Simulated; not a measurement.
Spinel ZnGa₂O₄: smallest direct gap on the k points sampled by level of theory

No measured value is used here.

```tsv
level (code)	value (eV)
LDA	2.73
PBE	[?]
r²SCAN	3.39
HISS	5.67
Hartree–Fock	13.66
```

Question: What belongs in the gaps?

Answer: 
- PBE, value (eV): 2.80

At these levels the smallest gap is indirect and lower: LDA 2.53, PBE 2.61, r²SCAN 3.21, HISS 5.44, Hartree–Fock 13.44 eV. Computed values are for a static lattice. Spin–orbit coupling is included only where a level's name says +SOC; with heavier elements it mostly lowers gaps and can invert bands.  Values are at the measured cell (atoms relaxed with PBEsol); HISS and Hartree–Fock use the same cell as the other levels. Cutoffs and k meshes differ between the levels. The program's density-functional and Hartree–Fock values are scalar-relativistic unless marked +SOC, with PAW data made under PBE.
